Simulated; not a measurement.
BF, closed-shell singlet (the spin of the measured ground state), most abundant isotopes (11.0093 and 18.9984 u). Constants from fifth-degree fits in 1/R to seven points on the lowest solution found; no spin–orbit coupling, no relativity up to Kr; ω_e x_e and α_e move by some per cent with the fit.

Correlated levels freeze the cores.

Programs: an electronic-structure code. Values without a source in brackets are computed.

Total energies (hartree; each atom in its lowest state at that level) and vibrational constants (cm⁻¹):

| level | E(BF) at r_e | E(B) | E(F) | ω_e | ω_e x_e |
|---|---|---|---|---|---|
| PBE/def2-TZVPP | -124.576865 | -24.610083 | -99.669123 | 1355 | 12 |
| B3LYP/def2-TZVPP | -124.720866 | -24.663919 | -99.770147 | 1404 | 12 |
| wB97M-V/def2-TZVPP | -124.689047 | -24.649626 | -99.745271 | 1400 | 12 |
| CCSD(T)/def2-QZVPP | -124.538971 | -24.600738 | -99.651180 | 1397 | 12 |

Task: Work out D_e and D₀ in eV.

Result: 
D_e = E(B) + E(F) − E(molecule), times 27.2114 eV; D₀ = D_e − (ω_e/2 − ω_e x_e/4)/8065.54.
- PBE/def2-TZVPP: D_e = 8.100, zero point 0.084, D₀ = 8.016 eV
- B3LYP/def2-TZVPP: D_e = 7.804, zero point 0.087, D₀ = 7.718 eV
- wB97M-V/def2-TZVPP: D_e = 8.004, zero point 0.086, D₀ = 7.918 eV
- CCSD(T)/def2-QZVPP: D_e = 7.811, zero point 0.086, D₀ = 7.725 eV
No counterpoise correction is made.
